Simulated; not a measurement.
Cost and result for the atomization energy of C$_{4}$H$_{7}$Cl, SMILES `CC(C)=CCl` (12 atoms, 11 bonds).

Cartesian coordinates in Å:
```
C -0.118 -0.835 -1.107
C 0.114 -0.030 0.125
C -0.743 1.185 0.297
C 1.015 -0.323 1.056
Cl 2.075 -1.684 1.005
H 0.040 -0.219 -1.998
H 0.538 -1.702 -1.163
H -1.157 -1.181 -1.144
H -0.606 1.874 -0.543
H -0.515 1.721 1.219
H -1.802 0.910 0.312
H 1.159 0.283 1.941
```

Total charge 0; spin multiplicity 1. The structure was optimised at the PBE0-D4/def2-TZVP level. Program: an electronic-structure code. All runs use 4 threads of an Arm Neoverse V2 on a shared host. Times are those of one run each, without the atoms' runs, and a repeat can differ threefold. Electronic energies, without spin–orbit coupling; frozen cores. CCSD(T)/CBS adds CCSD(T) − MP2 in def2-TZVPP to the MP2 limit, and its time is that of the two runs behind it. T1 = 0.010. B3LYP takes the VWN-RPA correlation (the form of Gaussian; ORCA's B3LYP/G).

CCSD(T)/CBS is a level of theory with its own doubt, some kJ/mol a heavy atom from the limit and from the frozen cores, so smaller differences don't rank the functionals.

```csv
level,functions,wall time,atomization (kJ/mol),difference from CCSD(T)/CBS,per bond
PBE-D4/def2-TZVPP (with forces),264,2.5 s,4885.1,126.2,11.5
PBE0-D4/def2-TZVPP,264,3.1 s,4813.7,54.8,5.0
B3LYP-D4/def2-TZVPP (with forces),264,4.4 s,4765.8,6.9,0.6
r2SCAN-D4/def2-TZVPP (with forces),264,4.5 s,4785.2,26.3,2.4
B2PLYP/def2-TZVPP,264,5.5 s,4718.9,-40.0,-3.6
ωB97X-V/def2-TZVPP,264,7 s,4765.0,6.1,0.6
ωB97M-V/def2-TZVPP (with forces),264,11 s,4777.8,18.9,1.7
MP2/def2-QZVPP,508,25 s,4787.0,28.1,2.6
CCSD(T)/def2-TZVPP,264,2.8 min,4652.3,-106.6,-9.7
CCSD(T)/CBS(def2),–,3.2 min,4758.9,0.0,0.0
```

The D4 term adds +38.5 kJ/mol with B3LYP and +20.3 kJ/mol with PBE0; it sums over pairs of atoms, weighted by their polarisabilities, and B3LYP, whose exchange is more repulsive, gets the larger term. From PBE to PBE0 (25 % exact exchange), in def2-TZVPP and without D4, the atomization energy moves by −67.6 kJ/mol: exact exchange takes away binding that semilocal exchange gives to molecules. In def2-TZVPP, CCSD(T) changes the Hartree–Fock value by +1092.5 kJ/mol (the triples alone add +69.8 kJ/mol) and MP2 changes it by +1164.8 kJ/mol; breaking electron pairs costs correlation energy, which Hartree–Fock lacks.
